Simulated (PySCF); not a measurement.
Gas-phase reaction: SiF₄ + 2 Si₂H₆ + 2 C₄H₈ (isobutene) + 2 CHF₃ → 5 (CH₃)₂SiF₂

Energies from PySCF, thermal terms from the rigid-rotor harmonic-oscillator model, ideal gas at 1 bar. † marks an energy on the PBE0/def2-TZVP geometry and frequencies; other levels use their own. All species are closed-shell singlets. B3LYP is the form with VWN-RPA correlation.

```csv
level,"ΔH°(298 K), kJ"
B3LYP/def2-TZVP†,?
BLYP/def2-TZVP†,-1590
M06-2X/def2-TZVP†,?
PBE/def2-SVP,-1444
ωB97X-V/def2-TZVP†,-1683
```

Q: What belongs in the gaps?

A: 
- B3LYP/def2-TZVP†, ΔH°(298 K), kJ: -1645
- M06-2X/def2-TZVP†, ΔH°(298 K), kJ: -1735
